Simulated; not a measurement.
C3H6FN can be A, `CC(F)C=N`, or B, `C=CNCF`.

Computed with an electronic-structure code on PBE0-D4/def2-TZVP structures; ΔE is electronic, products minus reactants. CCSD(T)/CBS is the MP2 limit (def2-TZVPP, def2-QZVPP) plus CCSD(T) − MP2 in def2-TZVPP, frozen cores. DFT in def2-TZVPP. B3LYP here is the variant with VWN-RPA as its local correlation; programs differ in this. Each species was taken in one conformer, which may not be the lowest.

Which isomer does CCSD(T)/CBS put lower? Give the gap. (Estimate.)

Computed: A, by 19.3 kJ/mol.

Give E(B) − E(A) in kJ/mol with HF/def2-TZVPP, ωB97M-V, B2PLYP, B3LYP, PBE0-D4, CCSD(T)/def2-TZVPP, r2SCAN-D4. (An estimate is asked.)

The program gave: HF/def2-TZVPP 21.3, ωB97M-V 16.9, B2PLYP 15.2, B3LYP 11.4, PBE0-D4 11.3, CCSD(T)/def2-TZVPP 22.7, r2SCAN-D4 13.4. None reverses the order clearly.

Largest T1 diagnostic: 0.012.

Wall times of runs on species here: CCSD(T)/def2-TZVPP single point (2 runs), 1.9 to 2.6 min each. They ran on 4 threads of Arm Neoverse V1 or Arm Neoverse V2. Shared hosts; development build.
